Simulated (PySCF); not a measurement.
Basis-set dependence of population analyses: `C[C+](C)CF`

C₄H₈F (charge +1).
Structure used (PBE0-D3(BJ)/def2-SVP), in Å, numbered top down from 1:
```xyz
13
C4H8F angstrom
C     -1.6058   -0.8863    0.2737
C     -0.4834    0.0248    0.1185
C      0.8644   -0.4383   -0.1277
C     -0.7192    1.4659    0.2084
F      0.3864    2.2027    0.0326
H     -1.3563   -1.6328    1.0525
H     -1.6753   -1.4957   -0.6506
H     -2.5685   -0.4044    0.4851
H      0.9794   -1.5261   -0.1814
H      1.5279    0.0096    0.6418
H      1.2376    0.0624   -1.0460
H     -1.5056    1.7285   -0.5348
H     -1.1874    1.6655    1.1992
```

PBE0 throughout (PySCF), one geometry, spherical d and f functions. The structure is a single PBE0-D3(BJ)/def2-SVP conformer in the gas phase; no vibrational or solvent corrections. Atoms taken as equivalent share a column and are averaged.

Mulliken charges (e):

```tsv
basis	functions	C1/C3	C2	C4	F5	H6 (×6)	H12/H13
pcSseg-0	61	-0.674	-0.108	-0.011	-0.329	+0.351	+0.347
cc-pVDZ	110	-0.009	-0.247	+0.275	-0.160	+0.144	+0.142
aug-cc-pVDZ	187	+0.357	-0.523	+0.906	-0.413	+0.020	+0.096
IGLO-III	255	-0.373	+0.297	-0.003	-0.199	+0.206	+0.208
cc-pVTZ	262	-0.232	+0.136	+0.135	-0.143	+0.173	+0.148
```

IAO charges (e):

```tsv
basis	functions	C1/C3	C2	C4	F5	H6 (×6)	H12/H13
pcSseg-0	61	-0.444	+0.304	-0.001	-0.240	+0.228	+0.228
cc-pVDZ	110	-0.443	+0.338	+0.028	-0.259	+0.223	+0.220
aug-cc-pVDZ	187	-0.450	+0.342	+0.028	-0.270	+0.226	+0.223
IGLO-III	255	-0.453	+0.342	+0.027	-0.272	+0.227	+0.224
cc-pVTZ	262	-0.454	+0.342	+0.029	-0.269	+0.227	+0.223
```

Some averages cover members that differ in this geometry, most widely: H6 (×6), Mulliken in aug-cc-pVDZ -0.211 to +0.141; C1/C3, Mulliken in aug-cc-pVDZ +0.327 to +0.386; H6 (×6), IAO in pcSseg-0 +0.195 to +0.247; H6 (×6), Mulliken in cc-pVDZ +0.112 to +0.161 e.

Which scheme is steadiest as the basis changes?

Largest range over the bases for any column: IAO 0.04 e, Mulliken 1.03 e. IAO charges move least and Mulliken charges most, counted in e.

How much do the charges still move between the two largest bases, IGLO-III and cc-pVTZ?

At most, over all atoms: Mulliken 0.161 e, IAO 0.003 e.

What do the same runs give for the total energy and the frontier levels?

| basis | energy (Eh) | HOMO (eV) | LUMO (eV) |
| --- | --- | --- | --- |
| pcSseg-0 | -255.8781 | -15.43 | -9.17 |
| cc-pVDZ | -256.4910 | -15.40 | -8.77 |
| aug-cc-pVDZ | -256.5079 | -15.57 | -8.78 |
| IGLO-III | -256.5848 | -15.58 | -8.80 |
| cc-pVTZ | -256.5701 | -15.55 | -8.78 |

Wall times with 13 atoms in the input: PBE0/pcSseg-0 NMR shielding, 3.1 s; PBE0/cc-pVDZ NMR shielding, 6.5 s; PBE0/aug-cc-pVDZ NMR shielding, 14 s; PBE0/IGLO-III NMR shielding, 20 s; PBE0/cc-pVTZ NMR shielding, 22 s. They ran on one thread (processor not recorded). Each time covers all that its run computed.
